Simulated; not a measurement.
## One arrangement of a pair

The pair of H₃O⁺ (SMILES [OH3+], atoms 1–4) and CH₂F₂ (SMILES FCF, atoms 5–9), both closed shells, in one local arrangement (a lower one may exist), relaxed at PBE0-D4/def2-TZVP:

```
9
angstrom
O 0.0561 -0.1218 -1.8270
H 0.3162 0.1949 -0.8818
H 0.1524 0.5594 -2.5142
H -0.8200 -0.5441 -1.8553
F -0.9188 -0.7550 0.9632
C 0.0574 -0.0299 1.5232
F 0.7170 0.6055 0.4421
H -0.3529 0.7635 2.1452
H 0.7926 -0.6725 2.0045
```

Computed with an electronic-structure code (basis: def2-TZVPPD, with def2-QZVPPD for the basis limit); correlated methods freeze the cores. B3LYP uses VWN-RPA correlation. Extrapolation: Hartree–Fock as exp(−7.88 √X), correlation as X^−2.97. Interaction energies count from these two fragments, frozen as in the pair, with the counterpoise correction; negative means bound.

(1) What is the interaction energy by CCSD(T) at an estimated basis limit (MP2 extrapolated from triple and quadruple zeta, plus CCSD(T) − MP2 in triple zeta)? (To be estimated.)

(2) Which atoms make the shortest contact between the fragments?

The T1 diagnostic stays at or below 0.013.

## Answers

(1) Computed: -100.9 kJ/mol. Hartree–Fock alone gives -91.8 kJ/mol at the basis limit. It counts from the two fragments frozen as in the pair.

The same quantity by other methods in triple zeta, and each one's difference from that estimate:
```tsv
method	E_int (kJ/mol)	difference
PBE-D4	-101.5	-0.7
revPBE-D4	-94.9	6.0
BLYP-D4	-98.7	2.2
r2SCAN-D4	-103.5	-2.7
B97M-V	-99.8	1.1
PBE0-D4	-102.9	-2.0
B3LYP-D4	-101.9	-1.0
HSE06-D4	-102.7	-1.9
wB97X-V	-100.7	0.2
wB97M-V	-100.7	0.2
B2PLYP	-98.8	2.1
HF	-91.3	9.5
MP2	-97.3	3.5
CCSD	-95.9	4.9
CCSD(T)	-97.2	3.7
```
Differences are method less estimate.

(2) H2 and F7, 1.44 Å apart.

Energy to bend the free fragments (PBE0-D4 minima) into their shapes in the pair, CCSD(T)/def2-TZVPPD: H₃O⁺ 6.1 kJ/mol; CH₂F₂ 6.3 kJ/mol. This must be added to the interaction energy to get the binding energy from relaxed fragments.

Basis-set superposition shift (counterpoise-corrected less uncorrected): CCSD(T) 4.5; MP2 4.4; HF 0.4; PBE0-D4 0.4; wB97M-V 0.4 kJ/mol.

For scale, one of the runs: CCSD(T)/def2-TZVPPD, 242 basis functions, launched by `dft run in.yaml --threads 4 --pin off --events-out ev --progress --plain --max-ram 9574MiB`. The run took 2.1 min on 4 CPU threads of an Arm Neoverse V2 (shared host), with 5.1 GiB of host memory at its peak.
